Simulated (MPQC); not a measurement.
# BH5O (SMILES [BH3-][OH2+]): B88 exchange only/DZ (Dunning)

Aim: the vertical singlet–triplet gap of BH5O at B88 exchange only/DZ (Dunning), from 2 runs. 

Program for the calculation: MPQC 2.3.1.

4 further runs of the same task are left out: 2 that didn't finish, 2 set aside as unsound or not needed.

## Step 1: The system as given

The species is BH5O (7 atoms), meant as a singlet with charge 0. As SMILES, `[BH3-][OH2+]`. The coordinates come from a GFN2-xTB relaxation.

Bond lengths: B1–O2 1.700 Å, B1–H3 1.182 Å, B1–H4 1.182 Å, B1–H5 1.192 Å, O2–H6 0.962 Å, O2–H7 0.962 Å. Angles: B1–O2–H6 102.0°, B1–O2–H7 102.4°, O2–B1–H3 103.7°, O2–B1–H4 103.7°, O2–B1–H5 104.3°, H6–O2–H7 109.5°, H3–B1–H4 114.9°, H3–B1–H5 114.2°, H4–B1–H5 114.1°.

## Step 2: The energy at B88 exchange only/DZ (Dunning)

The input, job.in:

```
molecule<Molecule>: (
   symmetry = auto
   unit = angstrom
   { atoms geometry } = {
      B  [ -0.308190 -0.519020 -0.314760 ]
      O  [ 0.369600 0.587570 0.782700 ]
      H  [ 0.264380 -1.527310 -0.086500 ]
      H  [ -1.456380 -0.524370 -0.033360 ]
      H  [ -0.071120 -0.054400 -1.386660 ]
      H  [ -0.083440 1.403500 0.548770 ]
      H  [ 1.285140 0.634040 0.489810 ]
   }
)
basis<GaussianBasisSet>: (
   name = "DZ (Dunning)"
   molecule = $:molecule
)
mpqc: (
   checkpoint = no
   savestate = no
   restart = no
   do_energy = yes
   do_gradient = no
   optimize = no
   mole<CLKS>: (
      molecule = $:molecule
      basis = $:basis
      total_charge = 0
      memory = 1000000000
      print_evals = yes
      print_npa = yes
      maxiter = 80
      functional<StdDenFunctional>: ( name = "HFB" )
      guess_wavefunction<CLHF>: (
         molecule = $:molecule
         total_charge = 0
         memory = 1000000000
         value_accuracy = 1e-3
         basis<GaussianBasisSet>: (
            name = "3-21G"
            molecule = $:molecule
         )
      )
   )
)
```

On the command line:

```bash
$ mpqc job.in > job.out
```

Output (excerpt; [...] marks lines left out):

```text
MPQC: Massively Parallel Quantum Chemistry
[...]
      CLSCF::init: total charge = 0
[...]
      nbasis = 28
[...]
      iter     1 energy = -100.9524808323 delta = 1.75647e-01
[...]
  Integrated electron density error = -0.004873569109
  iter     1 energy = -102.3921738627 delta = 1.36596e-01
  Integrated electron density error = 0.000053632047
  iter     2 energy = -102.4163366948 delta = 2.94711e-02
[...]
  Integrated electron density error = -0.000013807487
  iter     6 energy = -102.4211312868 delta = 4.54436e-04
  Integrated electron density error = 0.000002578899
  iter     7 energy = -102.4211304784 delta = 1.33248e-05
  Integrated electron density error = 0.000002579143
  iter     8 energy = -102.4211304797 delta = 3.78811e-06
  Integrated electron density error = 0.000002579223
  iter     9 energy = -102.4211304798 delta = 1.49300e-06
[...]
  LUMO is    10   A =   0.002453
  total scf energy = -102.4211304798
Value of the MolecularEnergy: -102.4211304798
[...]
        symmetry = c1
[...]
```

It took 4.8 s on 1 thread of Intel Xeon at 2.50GHz (Skylake/Cascade Lake), shared host.

## Step 3: The triplet

The input, run.in:

```
% emacs should use -*- KeyVal -*- mode
molecule<Molecule>: (
   symmetry = auto
   unit = angstrom
   { atoms geometry } = {
      B  [ -0.308190    -0.519020    -0.314760 ]
      O  [ 0.369600     0.587570     0.782700 ]
      H  [ 0.264380    -1.527310    -0.086500 ]
      H  [ -1.456380    -0.524370    -0.033360 ]
      H  [ -0.071120    -0.054400    -1.386660 ]
      H  [ -0.083440     1.403500     0.548770 ]
      H  [ 1.285140     0.634040     0.489810 ]
   }
)
basis<GaussianBasisSet>: (
   name = "DZ (Dunning)"
   molecule = $:molecule
)
mpqc: (
   checkpoint = no
   savestate = no
   restart = no
   do_energy = yes
   do_gradient = no
   optimize = no
   mole<UKS>: (
      molecule = $:molecule
      basis = $:basis
      total_charge = 0
      multiplicity = 3
      memory = 1000000000
      print_evals = yes
      print_npa = yes
      maxiter = 80
      functional<StdDenFunctional>: ( name = "HFB" )
      guess_wavefunction<UHF>: (
         molecule = $:molecule
         total_charge = 0
         multiplicity = 3
         memory = 1000000000
         value_accuracy = 1e-3
         basis<GaussianBasisSet>: (
            name = "3-21G"
            molecule = $:molecule
         )
      )
   )
)
```

On the command line:

```bash
$ mpqc -o run.out run.in
```

Output (excerpt; [...] marks lines left out):

```text
MPQC: Massively Parallel Quantum Chemistry
[...]
      USCF::init: total charge = 0
[...]
      iter     1 energy = -100.3415815701 delta = 1.76922e-01
[...]
  Integrated electron density error = -0.005088122795
  iter     1 energy = -102.1351175531 delta = 1.53356e-01
  Integrated electron density error = -0.004743573566
  iter     2 energy = -102.1752222609 delta = 2.46044e-02
[...]
  Integrated electron density error = 0.000001529136
  iter    30 energy = -102.1908605827 delta = 2.74502e-06
  Integrated electron density error = 0.000001529146
  iter    31 energy = -102.1908605799 delta = 2.38111e-06
  Integrated electron density error = 0.000001529146
  iter    32 energy = -102.1908605804 delta = 1.61898e-06
  Integrated electron density error = 0.000001529131
  iter    33 energy = -102.1908605810 delta = 1.17139e-06
[...]
  <S^2>      = 2.003082
  total scf energy = -102.1908605810
Value of the MolecularEnergy: -102.1908605810
[...]
        symmetry = c1
[...]
        nbasis = 30
[...]
      nalpha = 10
      nbeta = 8
[...]
```

Wall time 32 s (1 thread of Intel Xeon at 2.50GHz (Skylake/Cascade Lake), shared host).

## Step 4: Outcome

Level: B88 exchange only/DZ (Dunning).

| quantity | value |
| --- | --- |
| singlet: total energy | -102.42113 Eh |
| singlet: HOMO energy | -5.82 eV |
| singlet: LUMO energy | 0.07 eV |
| singlet: HOMO–LUMO gap | 5.88 eV |
| triplet: total energy | -102.19086 Eh |
| triplet: ⟨S²⟩ | 2.003 |
| vertical energy of the triplet above the singlet | 6.266 eV |

In words: At this shape the triplet lies 6.27 eV (144 kcal/mol) above the singlet.
